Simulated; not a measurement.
Input:

Input:
```yaml
crystal:
  periodic: [false, false, false]
  atoms:
    - {symbol: C, position_ang: [0.00724967, -0.72295051, 0.71906962]}
    - {symbol: C, position_ang: [0.04562440, 0.68254748, 0.81501059]}
    - {symbol: C, position_ang: [-0.04432848, -0.81177839, -0.68647340]}
    - {symbol: C, position_ang: [-0.00734761, 0.73271783, -0.72878450]}
    - {symbol: H, position_ang: [0.01502855, -1.49867503, 1.49062995]}
    - {symbol: H, position_ang: [-0.51892031, 1.32167605, 1.50036933]}
    - {symbol: H, position_ang: [0.52058812, -1.48799353, -1.33494466]}
    - {symbol: H, position_ang: [0.87841978, 1.16576513, -1.21872836]}
    - {symbol: H, position_ang: [-0.90230394, 1.21600897, -1.15026007]}
basis:
  gaussian:
    orbitals: 6-31G*
total_charge: -1
magnetization: {spin_polarized: false}
correlation: {method: ccsd_t, electrons: outside_noble_gas}
```

Q: What final total energy does it print?

A: -154.78480 Eh (CCSD(T)/6-31G*).
